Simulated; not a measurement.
System: C$_{2}$H$_{5}$S, charge 0, doublet. C2H5S (SMILES CS[CH2], doublet).
B3LYP-D3(BJ)/def2-TZVP minimum from the program:
```xyz
8

C      0.0677     1.3368    -0.5808
S     -0.2035     0.1104     0.5694
C      0.2434    -1.3727    -0.3665
H      0.5526     1.1278    -1.5216
H     -0.1516     2.3506    -0.2860
H      0.1127    -2.2243     0.2986
H     -0.4080    -1.4849    -1.2322
H      1.2839    -1.3204    -0.6851
```
Charge 0, spin multiplicity 2.

Atomisation energy term by term, kcal/mol (programs: the program). Open shells are spin-unrestricted; no spin-orbit coupling. Cores are frozen in correlated methods. Rows without X2C or -DK are non-relativistic. CBS(X,Y): correlation extrapolated as X^-3, Hartree-Fock from the larger set. A bracket is a step between two methods taken in the basis named. 'core' is core correlation in cc-pwCVTZ (1s frozen past Ne), 'X2C' scalar relativity in cc-pVTZ-DK, both at CCSD(T). Where a partner has so few electrons that a lower coupled-cluster level is exact, that level stands in.

| term | basis | kcal/mol |
|---|---|---|
| Hartree-Fock | cc-pV(Q+d)Z | 494.86 |
| CCSD correlation | CBS(cc-pV(T+d)Z,cc-pV(Q+d)Z) | 161.44 |
| (T) | CBS(cc-pV(T+d)Z,cc-pV(Q+d)Z) | 10.18 |
| CCSDT(Q) - CCSD(T) | cc-pV(D+d)Z | 0.56 |
| core correlation | cc-pwCVTZ | 2.59 |
| scalar relativity | X2C, cc-pVTZ-DK | -0.77 |
| minus zero-point energy | B3LYP-D3(BJ)/def2-TZVP, harmonic | -38.33 |
| sum: D0 |  | 630.5 |
